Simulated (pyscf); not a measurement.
H₃C–Al(CH₃)–SH (SMILES [CH3][Al]([CH3])[SH]) + CH₄ (SMILES C) → H₂S (SMILES S) + H₃C–Al(CH₃)–CH₃ (SMILES [CH3][Al]([CH3])[CH3]), a four-centre exchange (singlet surface; Al–S, C–H broken, H–S, Al–C formed). Single points on ωB97X-D3(BJ)/def2-SVP structures (PySCF, gas phase). Energies in kJ/mol from the separated reactants.

Small-basis levels: PySCF, no dispersion term, spherical d functions. 

Problem. Quick HF/3-21G single points give ΔE‡ = 250.9 kJ/mol and ΔE = +149.8 kJ/mol. What does ωB97M-D3(BJ)/def2-TZVP give, and how far is the quick result from it?

Solution. ωB97M-D3(BJ)/def2-TZVP gives ΔE‡ = 153.3 kJ/mol and ΔE = +131.2 kJ/mol. HF/3-21G lies 97.5 kJ/mol over it in the barrier and 18.6 kJ/mol over it in the reaction energy, so on this step it does not hold to within 12.6 kJ/mol. ωB97M-D3(BJ)/def2-TZVP has limits of its own. On the product side the descent ends in an adduct with a Al–S contact, 59.5 kJ/mol under the separated species and 67.4 kJ/mol under the saddle at ωB97X-D3(BJ)/def2-TZVP. What is counted as broken (Al–S) persists as a longer contact in the product adduct; parting that adduct is a step of its own. One saddle was located; it need not be the lowest between these sides.
